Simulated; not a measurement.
A run for the program: R-wB97X-V/def2-TZVPPD on H2O (SMILES O) with ghost functions, monomers drawn apart or pushed together. Files ending in .json are basis or fitting sets from the Basis Set Exchange.

Input:
```yaml
crystal:
  periodic: [false, false, false]
  atoms:
    - {symbol: O, position_ang: [0.09649005, -0.38124144, 0.07613971]}
    - {symbol: H, position_ang: [0.78542324, -0.95395377, -0.27665189]}
    - {symbol: H, position_ang: [0.56608962, 0.32634946, 0.53390192]}
basis:
  gaussian:
    orbitals: def2-TZVPPD.json
    ghost_atoms:
      - {symbol: Si, position_ang: [-0.43232637, -0.90308853, 3.68867044]}
      - {symbol: Cl, position_ang: [0.95096866, 0.65268356, 3.60851234]}
      - {symbol: H, position_ang: [-0.69496300, -1.14652117, 5.12205739]}
      - {symbol: H, position_ang: [0.16959710, -2.09911153, 3.07563715]}
      - {symbol: H, position_ang: [-1.66257735, -0.48007136, 3.00249602]}
hamiltonian:
  xc: {name: wB97X-V}
scf: {lower_state_search: off}
```

The head of its log:

```
WARN dft: RAYON_NUM_THREADS=2 ignored (pool sized by the plan → 2); use --threads N
Functional definition: wB97X-V
these checks for a lower state are left out or cut short: stability, starts, cluster_reference, orbital_swaps, neighbouring_geometries, increment
integrals: 0.19 GiB planned
1083 factors; their error is unknown
integrals: 0.22 GiB planned
293 factors; integrals over basis functions are off by at most 3.6e-5 eV
mean field: 1.24 GiB planned
mean field evaluation 1: about -2076.8952 eV, gradient 4.4e1 eV
mean field evaluation 2: about -2076.3825 eV, gradient 4.9e1 eV
```

Question: What total energy does the run end on?

Answer: -76.4371 hartree.
